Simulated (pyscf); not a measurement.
Atom transfer: HO–Hf(Cl)(Cl)–Cl + H atom (H•) -> [HO–Hf(Cl)–Cl]• + hydrogen chloride (HCl)

Gas phase, doublet surface, charge 0. Bonds broken: Hf2–Cl3. Bonds formed: Cl3–H6. Optimised with ωB97X-D3(BJ)/def2-SVP in PySCF.

Transition state (Å):

```xyz
7

O      0.5111     2.0814    -0.1494
Hf    -1.0833     1.0048     0.0798
Cl    -0.1622    -0.3063    -1.8035
Cl    -3.0261     2.2314    -0.4187
Cl    -1.0818    -0.0971     2.1564
H      1.0760     0.2571    -2.2336
H      1.2994     2.1253    -0.7070
```

One imaginary mode, 797i cm⁻¹; descent along it reached the two sides named.

| bond | change | reactant side (Å) | saddle | product side |
|---|---|---|---|---|
| Hf2–Cl3 | breaks | 2.340 | 2.473 | 3.3 |
| Cl3–H6 | forms | 3.7 | 1.427 | 1.294 |

Electronic energies relative to the separated reactants (eV):

```json
[
 {"level": "ωB97X-D3(BJ)/def2-TZVP", "barrier": "1.19", "reaction energy": "+0.95", "reverse barrier": "0.25"},
 {"level": "PBE/def2-TZVP", "barrier": "0.67", "reaction energy": "+0.64", "reverse barrier": "0.03"},
 {"level": "r²SCAN/def2-TZVP", "barrier": "0.76", "reaction energy": "+0.66", "reverse barrier": "0.10"},
 {"level": "B3LYP-D3(BJ)/def2-TZVP", "barrier": "0.79", "reaction energy": "+0.60", "reverse barrier": "0.20"},
 {"level": "PBE0-D3(BJ)/def2-TZVP", "barrier": "0.86", "reaction energy": "+0.69", "reverse barrier": "0.18"},
 {"level": "M06-2X/def2-TZVP", "barrier": "0.94", "reaction energy": "+0.50", "reverse barrier": "0.44"},
 {"level": "ωB97M-D3(BJ)/def2-TZVP", "barrier": "1.07", "reaction energy": "+0.61", "reverse barrier": "0.46"},
 {"level": "HF/def2-TZVP", "barrier": "1.93", "reaction energy": "+0.69", "reverse barrier": "1.24"}
]
```

With ωB97M-D3(BJ)/def2-TZVP energies and thermal terms (ideal gas, 1 atm, RRHO with modes under 100 cm⁻¹ raised to 100, one conformer, R ln 2 for chiral ones without a mode under 150 cm⁻¹), in eV:

```
T (K)   ΔH‡   ΔG‡     ΔH     ΔG
-----  ----  ----  -----  -----
298    1.07  1.37  +0.74  +0.60
600    1.05  1.67  +0.69  +0.48
900    1.03  1.99  +0.64  +0.39
1200   1.02  2.31  +0.60  +0.31
```

One saddle was located; it need not be the lowest between these sides. The angle at the transferred Cl is 110°: a side-on saddle, likely not the lowest. Open-shell species with a d-block atom are single-reference here; other states, and whether the spin sits on metal or ligand, were not checked. Elements past Kr carry the def2 core potentials, without spin-orbit coupling.
